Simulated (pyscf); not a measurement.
H₂C=SiH₂ (SMILES C=[SiH2]) + H• (SMILES [H]) → [H₂C=SiH]• (SMILES C=[SiH]) + H₂ (SMILES [H][H]), a hydrogen abstraction (doublet surface; H–Si broken, H–H formed). Structures and frequencies: ωB97X-D3(BJ)/def2-SVP in PySCF. Energies in kJ/mol from the separated reactants.

Small-basis levels: PySCF, no dispersion term, spherical d functions. AM1 to PM7: differences of heats of formation from MOPAC. Open shells are spin-unrestricted. 

```csv
level,barrier,reaction energy
HF/STO-3G,57.4,-42.8
SVWN5/6-31G*,-20.4,-56.1
BP86/6-31G*,-5.1,-74.6
B3LYP/STO-3G,-6.1,-83.0
B3LYP/3-21G,-0.7,-80.0
B3LYP/LANL2DZ,2.3,-75.7
B3LYP/6-31G*,[?],-65.8
M06-2X/6-31G*,24.0,-61.2
B3LYP/6-311+G**,4.3,-67.7
PBE/def2-SVP,-0.4,-51.5
B3LYP/def2-SVP,[?],-57.6
PM6,-56.7,-160.2
ωB97M-D3(BJ)/def2-TZVP,[?],-49.7
```

Question: What belongs in the gaps?

Answer: 
- B3LYP/6-31G*, barrier: 6.6
- B3LYP/def2-SVP, barrier: 3.9
- ωB97M-D3(BJ)/def2-TZVP, barrier: 20.9

Against the last row the barrier runs from -77.6 (PM6) to +36.5 kJ/mol (HF/STO-3G). At SVWN5/6-31G*, BP86/6-31G*, B3LYP/STO-3G, B3LYP/3-21G, PBE/def2-SVP, PM6 this geometry lies under one side, so the entry may be no barrier of that level: it is a single point on another level's saddle. ωB97M-D3(BJ)/def2-TZVP has limits of its own. This is the saddle that the search found; another between the same sides may lie lower. The angle at the transferred H is 177°.
